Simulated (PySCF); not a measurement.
One of the candidates below gave these computed data.

All candidates are C3H6S.

* Rotational structure: rotational constants A, B, C: 16.041, 3.741, 3.512 GHz [PBE0-D3(BJ)/def2-SVP]
* Dipole: 1.66 D [CAM-B3LYP/def2-SVPD]
* 1H NMR: chemical shifts (computed TMS as zero) by class: 1.07 (1 H), 0.87 (2 H), 0.65 (1 H), 0.08 (2 H) ppm [GIAO PBE0/pcSseg-1]
* UV, first state: lowest singlet excitation: 5.22 eV (237 nm, f = 0.004) [TDDFT CAM-B3LYP/def2-SVPD]
* Triplet: lowest triplet excitation (Tamm–Dancoff): 4.79 eV [TDA CAM-B3LYP/def2-SVPD]
* 13C NMR: chemical shifts (computed TMS as zero) by class: 14.0 (1 C), 12.1 (2 C) ppm [GIAO PBE0/pcSseg-1]
* Valence photoelectron: vertical ionisation energy: 8.91 eV [ΔSCF CAM-B3LYP/def2-SVPD]
* Polarisability: 56.0 au [CAM-B3LYP/def2-SVPD]

Gas-phase values; electronic properties from PySCF, density fitting. Levels stand in brackets. Geometry: PBE0-D3(BJ)/def2-SVP, one conformer, isolated molecule. NMR classes are plain means over equivalent atoms (diastereotopic ones count apart unless rotation or inversion swaps them), as if these changed places fast.

Question: Which candidate is it?
A. `C=CSC`
B. `CC(C)=S`
C. `SC1CC1`

Answer: C. It is `SC1CC1`. Numbering: `[SH:1][CH:2]1[CH2:3][CH2:4]1`. Its formula, C3H6S, gives 1 degree of unsaturation: 1 ring and 0 π bonds in the structure found. 3 carbons fall into 2 classes; from least to most shielded: ring sp3 carbon bound to sulfur [C2] (14.0 ppm), three-membered-ring carbon [C3/C4] (12.1 ppm, 2 C). Hydrogen classes from least to most shielded: 1 H on an sp3 carbon bound to sulfur, C2 (1.07 ppm), 2 H on 2 three-membered-ring carbons, C3/C4 (0.87 ppm), 1 H on a thiol sulfur, S1 (0.65 ppm), 2 H on 2 three-membered-ring carbons, C3/C4 (0.08 ppm). The first electron is taken from the HOMO, whose largest Löwdin shares are 0.66 on the thiol sulfur, 0.13 on the sp3 carbon bound to sulfur and 0.06 on each of 2 atoms of one kind (three-membered-ring carbon). The optimised geometry has point group Cs and is an asymmetric top.

The others, at the same levels:
- `C=CSC` fails: it has 3 carbon classes against 2; its computed 13C shifts are 147.1 (1 C), 115.4 (1 C), 20.0 (1 C) ppm, 1H shifts are 5.95 (1 H), 5.36 (1 H), 5.26 (1 H), 2.08 (3 H) ppm and vertical ionisation energy is 8.28 eV (against 8.91 eV).
- `CC(C)=S` fails: its computed lowest singlet excitation is 2.57 eV (483 nm, f = 0.000) (against 5.22 eV), vertical ionisation energy is 8.59 eV (against 8.91 eV) and lowest triplet excitation (Tamm–Dancoff) is 2.12 eV (against 4.79 eV).

Each candidate is one conformer, not necessarily the lowest. The conformers computed, where there is a choice (atom-mapped SMILES and torsion angles):
- `[SH:1][CH:2]1[CH2:3][CH2:4]1`: H–S1–C2–C3 -36°
- `[CH2:1]=[CH:2][S:3][CH3:4]`: C1–C2–S3–C4 -179°

Wall time of the runs with 10 atoms in the input: PBE0/pcSseg-1 NMR shielding (2 runs), 4.8 to 5.8 s each; PBE0-D3(BJ)/def2-SVP geometry optimisation, 9.2 s; TDDFT CAM-B3LYP/def2-SVPD (3 runs), 18 to 32 s each. They ran on one thread of Arm Neoverse V2 (where recorded). Each time covers all that its run computed. Some hosts were shared, so the times are rough.
